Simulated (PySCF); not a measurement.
Compound: C₅H₆O.
Atom-mapped SMILES: `[CH3:1][c:2]1[cH:3][cH:4][cH:5][o:6]1` (hydrogens: H7, H8, H9 on C1; H10 on C3; H11 on C4; H12 on C5)

The same species was optimised twice, with GFN2-xTB and with PBE0-D3(BJ)/def2-SVP (PySCF), and the same property calculations (PySCF, gas phase) were run on both structures.

| coordinate | GFN2-xTB | PBE0-D3(BJ)/def2-SVP | change |
| --- | --- | --- | --- |
| C3–C4 (Å) | 1.418 | 1.431 | +0.013 |
| C1–C2 (Å) | 1.487 | 1.481 | -0.006 |
| C5–O6 (Å) | 1.346 | 1.350 | +0.004 |
| C4–C5 (Å) | 1.358 | 1.361 | +0.003 |
| C2–C3 (Å) | 1.363 | 1.366 | +0.003 |
| C2–O6 (Å) | 1.351 | 1.354 | +0.003 |
| C1–C2–C3 (°) | 131.7 | 133.4 | +1.7 |
| C1–C2–O6 (°) | 118.5 | 117.1 | -1.4 |
| C2–O6–C5 (°) | 107.4 | 108.0 | +0.6 |
| C4–C5–O6 (°) | 110.6 | 110.3 | -0.3 |
| C3–C2–O6 (°) | 109.8 | 109.5 | -0.3 |
| C3–C4–C5 (°) | 105.8 | 105.8 | 0.0 |
| C2–C3–C4 (°) | 106.4 | 106.4 | 0.0 |

Rotational constants: A = 8893, B = 3586, C = 2597 MHz (GFN2-xTB) against A = 8850, B = 3564, C = 2582 MHz (PBE0-D3(BJ)/def2-SVP). Point groups within 0.08 Å: Cs and Cs.

On the GFN2-xTB structure: HOMO (eV) -6.31 [PBE0/pcSseg-1]; LUMO (eV) 0.50 [PBE0/pcSseg-1]; dipole (D) 0.60 [PBE0/pcSseg-1]; GIAO shielding of C1 (ppm) 170.5 [PBE0/pcSseg-1]; GIAO shielding of C2 (ppm) 29.9 [PBE0/pcSseg-1]; GIAO shielding of C3 (ppm) 73.4 [PBE0/pcSseg-1]; GIAO shielding of C4 (ppm) 69.7 [PBE0/pcSseg-1]; GIAO shielding of C5 (ppm) 41.1 [PBE0/pcSseg-1]; GIAO shielding of O6 (ppm) 28.4 [PBE0/pcSseg-1].

Question: What do these properties become on the PBE0-D3(BJ)/def2-SVP structure?

Answer: 
```
                                    property          level  on GFN2-xTB  on PBE0-D3(BJ)/def2-SVP  change
                                   HOMO (eV)  PBE0/pcSseg-1        -6.31                    -6.33   -0.02
                                   LUMO (eV)  PBE0/pcSseg-1         0.50                     0.46   -0.04
                                  dipole (D)  PBE0/pcSseg-1         0.60                     0.57   -0.03
energy, GFN2-xTB geometry as zero (kcal/mol)  PBE0/pcSseg-1          0.0                     -0.4    -0.4
                  GIAO shielding of C1 (ppm)  PBE0/pcSseg-1        170.5                    169.2    -1.3
                  GIAO shielding of C2 (ppm)  PBE0/pcSseg-1         29.9                     29.5    -0.4
                  GIAO shielding of C3 (ppm)  PBE0/pcSseg-1         73.4                     72.3    -1.1
                  GIAO shielding of C4 (ppm)  PBE0/pcSseg-1         69.7                     68.5    -1.2
                  GIAO shielding of C5 (ppm)  PBE0/pcSseg-1         41.1                     39.6    -1.5
                  GIAO shielding of O6 (ppm)  PBE0/pcSseg-1         28.4                     23.3    -5.1
```

The heavy atoms differ by 0.013 Å rms after alignment. Among bonds between heavy atoms C3–C4 changes most (+0.013 Å). Changes are differences of the printed values. Neither structure is proved a minimum here.

Wall time of the runs with 12 atoms in the input: PBE0/pcSseg-1 NMR shielding (2 runs), 10 to 11 s each; PBE0-D3(BJ)/def2-SVP geometry optimisation, 46 s. They ran on one thread of Arm Neoverse V1 (where recorded). The times give a sense of scale, and aren't a controlled comparison. Some hosts were shared, so the times are rough.
